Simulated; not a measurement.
System: hcp Co. Method: PBEsol (plane waves, PAW).

Settings: plane-wave cutoff 520 eV, 30×30×16 k mesh (along the axes of the cell as run), Fermi–Dirac smearing of 0.0405 eV (chosen automatically), spin-polarised with parallel moments, scalar-relativistic PAW data made under PBE.

Computed at the level's own relaxed cell.

Hill averages of the elastic tensor: K = 247.4 GPa, G = 122.3 GPa. Volume 10.373 Å³/atom, mean atomic mass 58.933 u.

**Question.** Work out the density, the sound velocities of a polycrystal and the elastic Debye temperature, and Pugh's ratio at this level.

**Answer.** ρ = 1.66054 × 58.933/10.373 = 9.434 g/cm³. v_l = √[(K + 4G/3)/ρ] = 6.596 km/s and v_t = √(G/ρ) = 3.601 km/s. The mean follows from 3/v_m³ = 1/v_l³ + 2/v_t³: v_m = 4.016 km/s. Θ_D = (ħ/k_B) v_m (6π²/V)^(1/3) = 76.38 K Å s/km × 4.016 × 1.7872 Å⁻¹ = 548 K, counting all atoms of the cell. K/G = 2.02, to be set beside Pugh's rough bound of 1.75 between brittle and ductile metals.

The program is a quantum-chemistry and plane-wave code.
